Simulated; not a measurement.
The structure below was handed to an optimiser as a first guess. CH4, start shape: square planar.

```xyz
5

C      0.0000     0.0000     0.0000
H      1.1323     0.0000     0.0000
H      0.0000     1.1323     0.0000
H     -1.1323     0.0000     0.0000
H      0.0000    -1.1323     0.0000
```
Charge 0, spin multiplicity 1.

Q: What does the optimisation end at, by Hartree-Fock/def2-TZVP, restricted?

A: After 4 energy evaluations the energy has fallen by 16.27 kJ/mol and the intended bonds are there, in a shape that is square planar. The end point (D4h): saddle of order 4, 4915i, 1044i, 993i, 993i cm⁻¹. The lowest imaginary mode moves mainly H2, H3, H4, H5. The symmetry of the start probably held the run here.
Followed downhill from there, the structure relaxes by a further 651.2 kJ/mol and now the bonds are those of the previous point, in a shape that is tetrahedral (now against before: sorted bond angles differing by up to 71°). The end point (Td): minimum.

Final distances C1–H2 1.083 Å, C1–H3 1.083 Å, C1–H4 1.083 Å, C1–H5 1.083 Å; angles at C1 109, 109, 109, 109, 109, 109°.

At the first point: An imaginary wavenumber of 4915i cm⁻¹ is far too large for an ordinary out-of-plane bend; such a value usually comes from a determinant near an instability or a crossing of states. Bonds are judged by distance (1.2 times the sum of covalent radii, 1.32 for bridging hydrogen, 1.5 where pieces are held stiffly; atoms across a flat four-ring of two O, N, S or halogen bridges, and doubly bridged s-block atoms, are not joined).
